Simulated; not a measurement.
System: antifluorite Na₂Se. Method: PBEsol (PAW).

Run with plane-wave cutoff 500 eV, 10×10×10 k mesh, Fermi–Dirac smearing 0.05 eV, scalar-relativistic PAW data made under PBE.

Cell (relaxed at this level):

```xyz
3
Lattice="0.0000 3.3860 3.3860 3.3860 0.0000 3.3860 3.3860 3.3860 0.0000" Properties=species:S:1:pos:R:3 pbc="T T T"
Na     1.6930     1.6930     1.6930
Na     5.0790     5.0790     5.0790
Se     0.0000     0.0000     0.0000
```

Q: What does this level give for the band gap?

A: 
band gap: 2.00 eV (on the SCF k mesh)

Spin–orbit coupling is not included.

The computed numbers hold no vibrational or temperature effects.
